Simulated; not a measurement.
Cubic ReO3, treated with r²SCAN-D4 (plane waves, PAW).

Settings: plane-wave cutoff 560 eV, 14×14×14 k mesh, Fermi–Dirac smearing 0.05 eV, no spin polarisation, scalar-relativistic PAW data made under PBE.

Cell (relaxed at this level):

```cif
data_O3Re
_chemical_formula_sum 'Re1 O3'
_space_group_name_H-M_alt 'Pm-3m'
_space_group_IT_number 221
_space_group_name_Hall '-P 4 2 3'
_cell_length_a 3.74132
_cell_length_b 3.74132
_cell_length_c 3.74132
_cell_angle_alpha 90.000
_cell_angle_beta 90.000
_cell_angle_gamma 90.000
loop_
_atom_site_label
_atom_site_type_symbol
_atom_site_symmetry_multiplicity
_atom_site_Wyckoff_symbol
_atom_site_fract_x
_atom_site_fract_y
_atom_site_fract_z
_atom_site_occupancy
Re1 Re 1 a 0.00000 0.00000 0.00000 1
O1 O 3 d 0.00000 0.00000 0.50000 1
```

### Question
Estimate the bulk modulus B0 and pressure derivative B′ of the bulk modulus that the calculation returns.

### Answer

- bulk modulus B0 = 268 GPa
- pressure derivative B′ of the bulk modulus = 4.6

The run finds no gap.

Spin–orbit coupling is not included.

Static lattice: no zero-point or thermal effects.

Computing time: about 90 core-seconds (a rough figure).
